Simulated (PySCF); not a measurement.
Ionisation of 1-butene

Parent: 1-butene, `C=CCC` (C4H8). Atom numbers as in the mapped SMILES `[CH2:1]=[CH:2][CH2:3][CH3:4]`.

These are calculated values, ωB97X-D3(BJ)/ma-def2-TZVP in PySCF (grid level 2) at geometries from PBE0-D3(BJ)/def2-SVP. The prefix ma- adds one diffuse s and one diffuse p function on all atoms but H. Zero-point and thermal terms (298.15 K, 1 bar) come from unscaled PBE0-D3(BJ)/def2-SVP harmonic frequencies, with soft modes damped to free rotors in the entropy.

Frontier levels of the parent: HOMO -9.78 eV, LUMO 1.22 eV.

Oxidation to the radical cation:
```
Vertical ionisation energy (electronic)              : 9.71 eV
Adiabatic ionisation energy (with zero-point energy) : 9.37 eV
Adiabatic, electronic part                           : 9.47 eV
Vertical gap at the product's structure              : 8.91 eV
Inner reorganisation energy (four-point)             : 802 meV
Relaxation of product / of parent                    : 246 / 556 meV
⟨S²⟩ of the product                                  : 0.755
Largest spin populations                             : C1 0.62, C2 0.26, H (on C3) 0.08
Largest changes of atomic charge                     : C1 0.25, C2 0.22, H (on C3) 0.11, H (on C1) 0.08
Distances that move most (Å)                         : C1–C2 1.334 → 1.405; C2–C3 1.497 → 1.445; C3–H 1.105 → 1.141; C3–C4 1.526 → 1.514
Potential in acetonitrile                            : 6.82 V absolute, 2.28 V against Fc+/Fc computed at 4.54 V (solvation -7 → -250 kJ/mol)
```

Solvents are IEF-PCM continua (electrostatics only, gas-phase structures); absolute potentials refer to an electron at rest in vacuum. Fc+/Fc in acetonitrile, 4.54 V, is ωB97X-D3(BJ)/ma-def2-TZVP on PBE0-D3(BJ)/def2-SVP structures with GFN2-xTB thermal terms. Benchmark calculations put it near 5.0 V in acetonitrile and DMSO, so it is about 0.5 V low, and the value against it can read up to that much too high.

Measured values (NIST Chemistry WebBook, evaluated or the median of agreeing entries): vertical ionisation energy 9.77 eV (computed 9.71, difference -0.06); adiabatic ionisation energy 9.55 eV (computed 9.37, difference -0.18).

Structures, frequencies and single points took 7 min of wall time on 1 thread of Arm Neoverse V1 (shared host), launched as `OMP_NUM_THREADS=1 python redox_run.py task.json out`.
